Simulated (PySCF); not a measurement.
# BHClO (SMILES O[B]Cl): UMP2/STO-6G

What is the energy change on altering one bond length of BHClO at UMP2/STO-6G? The job is set up through a Python script.

The calculation is run with PySCF 2.14.0.

6 further runs of the same task are left out: 6 set aside as unsound or not needed.

## 1. The system as given

BHClO: 4 atoms, total charge 0, spin state doublet. SMILES: `O[B]Cl`. The shape is that of a PBE0-D4/def2-TZVP optimisation.

Bond lengths: O1–B2 1.334 Å, B2–Cl3 1.740 Å, O1–H4 0.961 Å. Angles: O1–B2–Cl3 122.2°, B2–O1–H4 113.5°.

## 2. A single-point energy at UMP2/STO-6G

Contents of input.py:

```python
from pyscf import gto, scf, mp

molecule = gto.Mole()
molecule.atom = '''
O      1.031035     0.361127    -1.113616
B     -0.812393     0.123966     0.590728
Cl    -1.052955    -2.500486     2.556610
H      0.939194     1.901442    -2.072085
'''
molecule.spin = 1
molecule.charge = 0
molecule.max_memory = 1860
molecule.verbose = 3
molecule.basis = 'sto-6g'
molecule.unit = 'bohr'
molecule.build()

calc0 = scf.UHF(molecule)
calc0.conv_tol = 1e-10
calc0.kernel()
if not calc0.converged:
    calc0 = calc0.newton().run(calc0.mo_coeff, calc0.mo_occ)

pt = mp.MP2(calc0, frozen=7).run()
e_tot = pt.e_tot
print(f'total energy: {e_tot:.8f} hartree')
```

Run with:

```console
$ OMP_NUM_THREADS=1 python input.py
```

Log:

```text
converged SCF energy = -557.758996163688  <S^2> = 0.75517903  2S+1 = 2.0051723
E(UMP2) = -557.835484840316  E_corr = -0.076488676628103
E(SCS-UMP2) = -557.837291773696  E_corr = -0.0782956100083258
total energy: -557.83548484 hartree
```

Wall time 0.8 s (1 thread of Intel Xeon Platinum 8488C (Sapphire Rapids), shared host); peak memory 0.12 GiB.

## 3. The distorted shape at the same level

Contents of input.py:

```python
from pyscf import gto, scf, mp

mol = gto.M(
    atom='O 0.609248 0.885480 -1.109435; B -0.366252 0.759980 -0.207535; Cl -0.557200 -1.323200 1.352900; H 0.560648 1.700580 -1.616635',
    verbose=3,
    spin=1,
    charge=0,
    max_memory=1860,
    basis='sto-6g',
)

mf = scf.UHF(mol)
mf.conv_tol = 1e-10
mf.kernel()
if not mf.converged:
    mf = mf.newton().run(mf.mo_coeff, mf.mo_occ)

pt = mp.MP2(mf, frozen=7).run()
e_final = pt.e_tot
print('E = %.10f Eh' % e_final)
```

Run with:

```console
$ OMP_NUM_THREADS=1 python input.py
```

Log:

```text
converged SCF energy = -557.651122340681  <S^2> = 0.93772173  2S+1 = 2.1796529
E(UMP2) = -557.725531927447  E_corr = -0.0744095867661488
E(SCS-UMP2) = -557.727230351981  E_corr = -0.0761080113000132
E = -557.7255319274 Eh
```

It took 1.4 s on 1 thread of Intel Xeon Platinum 8488C (Sapphire Rapids), shared host; peak memory 0.12 GiB.

## 4. Results

At UMP2/STO-6G, 7 core orbitals frozen:

| quantity | value |
| --- | --- |
| first shape: total energy | -557.83548 Eh |
| first shape: dipole moment (Hartree–Fock density) | 3.47 D |
| first shape: HOMO energy (Hartree–Fock orbitals) (highest over α and β) | -7.82 eV |
| first shape: LUMO energy (Hartree–Fock orbitals) (lowest over α and β) | 7.19 eV |
| first shape: correlation energy (7 core orbitals frozen) | -76.5 mEh |
| first shape: ⟨S²⟩ of the reference determinant | 0.755 |
| distorted shape: total energy | -557.72553 Eh |
| distorted shape: dipole moment (Hartree–Fock density) | 5.00 D |
| distorted shape: HOMO energy (Hartree–Fock orbitals) (highest over α and β) | -8.33 eV |
| distorted shape: LUMO energy (Hartree–Fock orbitals) (lowest over α and β) | 3.16 eV |
| distorted shape: correlation energy (7 core orbitals frozen) | -74.4 mEh |
| distorted shape: ⟨S²⟩ of the reference determinant | 0.938 |
| energy change with the B2–Cl3 bond stretched from 1.740 to 2.610 Å | 2.992 eV |

In words: With the B2–Cl3 bond stretched from 1.740 to 2.610 Å the energy rises by 2.99 eV (69 kcal/mol). The first shape isn't relaxed at this level, so the change isn't measured from a minimum. The minimal basis adds a large error of its own. ⟨S²⟩ (distorted shape) is 0.94 where a pure doublet has 0.75: the reference is spin-contaminated.
